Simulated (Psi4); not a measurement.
# TPSS/d-aug-cc-pVTZ (sweep point 10) run of C2 (SMILES [C]#[C])

What is the vertical ionisation energy of C2 at TPSS/d-aug-cc-pVTZ (sweep point 10)? 

The results are computed with Psi4 1.11.

### Step 1. Starting point

C2: 2 atoms, total charge 0, spin state singlet. SMILES: `[C]#[C]`. The shape is that of a GFN2-xTB optimisation.

Bond lengths: C1–C2 1.161 Å.

### Step 2. The energy at TPSS/d-aug-cc-pVTZ (sweep point 10)

job.in

```
memory 1.6 GB

molecule geom {
  0 1
  C      0.000000     0.000000     0.000000
  C      0.000000     0.000000     1.160760
  symmetry c1
}

set basis d-aug-cc-pVTZ
set puream true
set scf_type pk
set dft_radial_points 99
set dft_spherical_points 590

e = energy('tpss')
```

Started as:

```console
$ psi4 job.in job.out -n 1
```

job.out:

```text
[...]
  Running in c1 symmetry.
[...]
  Nuclear repulsion =   16.411988338778041
[...]
  Multiplicity = 1
[...]
  Nalpha       = 6
  Nbeta        = 6
[...]
    Number of basis functions: 124
[...]
   @RKS iter   1:   -75.73410318726702   -2.35933e-01   4.86502e-03 DIIS/ADIIS
[...]
   @RKS iter   6:   -75.91785923223031   -8.97464e-08   4.83980e-07 DIIS
[...]
    Orbital Energies [Eh]
    ---------------------
    Doubly Occupied:
       1A    -10.074772     2A    -10.071745     3A     -0.753119
       4A     -0.369529     5A     -0.308030     6A     -0.308030
[...]
  @RKS Final Energy:   -75.91785923223031
   => Energetics <=
    Nuclear Repulsion Energy =             16.4119883387780412
    One-Electron Energy =                -133.5619499602350686
    Two-Electron Energy =                  51.8970652531884298
    DFT Exchange-Correlation Energy =     -10.6649628639617120
    Empirical Dispersion Energy =           0.0000000000000000
    VV10 Nonlocal Energy =                  0.0000000000000000
    Total Energy =                        -75.9178592322303132
[...]
 Multipole Moments:
 ------------------------------------------------------------------------------------
     Multipole            Electronic (a.u.)      Nuclear  (a.u.)        Total (a.u.)
 ------------------------------------------------------------------------------------
 L = 1.  Multiply by 2.5417464519 to convert [e a0] to [Debye]
 Dipole X            :          0.0000000            0.0000000            0.0000000
 Dipole Y            :         -0.0000000            0.0000000           -0.0000000
 Dipole Z            :         -0.0000020            0.0000000           -0.0000020
 Magnitude           :                                                    0.0000020
[...]
```

Run time: 9.3 s. Hardware: 1 thread of AMD EPYC 9R45 (Zen 5), shared host; peak memory 0.78 GiB.

### Step 3. The doublet cation at the same level

input.inp

```
memory 1.6 GB

molecule mol {
  1 2
  C      0.000000     0.000000     0.000000
  C      0.000000     0.000000     1.160760
  symmetry c1
}

set {
  basis d-aug-cc-pVTZ
  reference uks
  puream true
  scf_type pk
  dft_radial_points 99
  dft_spherical_points 590
  maxiter 150
}

result = energy('tpss')
```

Started as:

```console
$ psi4 -i input.inp -o input.out -n 1
```

input.out:

```text
[...]
  Running in c1 symmetry.
[...]
  Nuclear repulsion =   16.411988338778041
[...]
  Multiplicity = 2
[...]
  Nalpha       = 6
  Nbeta        = 5
[...]
    Number of basis functions: 124
[...]
   @UKS iter   1:   -75.29639961751980    2.01770e-01   3.89755e-03 ADIIS/DIIS
[...]
   @UKS iter   7:   -75.44521426726340   -2.48783e-07   5.24312e-07 DIIS
[...]
   @S^2 Observed:                7.523725961E-01
[...]
    Orbital Energies [Eh]
    ---------------------
    Alpha Occupied:
       1A    -10.507607     2A    -10.504567     3A     -1.183216
       4A     -0.734257     5A     -0.733900     6A     -0.687602
    Alpha Virtual:
       7A     -0.652607     8A     -0.385530     9A     -0.349601
      10A     -0.167987    11A     -0.133227    12A     -0.126313
      13A     -0.124127    14A     -0.091149    15A     -0.081972
      16A     -0.081146    17A     -0.066770    18A     -0.064290
      19A     -0.050657    20A     -0.049609    21A     -0.048671
      22A     -0.047211    23A     -0.037930    24A     -0.025646
      25A     -0.023765    26A     -0.010930    27A     -0.008176
[...]
  @UKS Final Energy:   -75.44521426726340
   => Energetics <=
    Nuclear Repulsion Energy =             16.4119883387780412
    One-Electron Energy =                -128.7181506778709377
    Two-Electron Energy =                  47.2203693766932702
    DFT Exchange-Correlation Energy =     -10.3594213048637691
    Empirical Dispersion Energy =           0.0000000000000000
    VV10 Nonlocal Energy =                  0.0000000000000000
    Total Energy =                        -75.4452142672633954
[...]
 Multipole Moments:
 ------------------------------------------------------------------------------------
     Multipole            Electronic (a.u.)      Nuclear  (a.u.)        Total (a.u.)
 ------------------------------------------------------------------------------------
 L = 1.  Multiply by 2.5417464519 to convert [e a0] to [Debye]
 Dipole X            :          0.0000000            0.0000000            0.0000000
 Dipole Y            :          0.0000000            0.0000000            0.0000000
 Dipole Z            :          0.0000143            0.0000000            0.0000143
 Magnitude           :                                                    0.0000143
[...]
```

Run time: 17 s. Hardware: 1 thread of AMD EPYC 9R45 (Zen 5), shared host; peak memory 0.78 GiB.

### Step 4. Outcome

At TPSS/d-aug-cc-pVTZ (sweep point 10):

| quantity | value |
| --- | --- |
| singlet C2: total energy | -75.91786 Eh |
| singlet C2: dipole moment | 0.00 D |
| singlet C2: HOMO energy | -8.38 eV |
| singlet C2: LUMO energy | -7.87 eV |
| singlet C2: HOMO–LUMO gap | 0.51 eV |
| doublet cation: total energy | -75.44521 Eh |
| doublet cation: HOMO energy (highest over α and β) | -18.43 eV |
| doublet cation: LUMO energy (lowest over α and β) | -17.76 eV |
| doublet cation: ⟨S²⟩ | 0.752 |
| vertical ionisation energy (to the doublet cation) | 12.861 eV |

In words: Removing an electron at fixed nuclei costs 12.86 eV (297 kcal/mol). The negative HOMO energy of the first species, 8.38 eV, lies 4.48 eV below that difference.
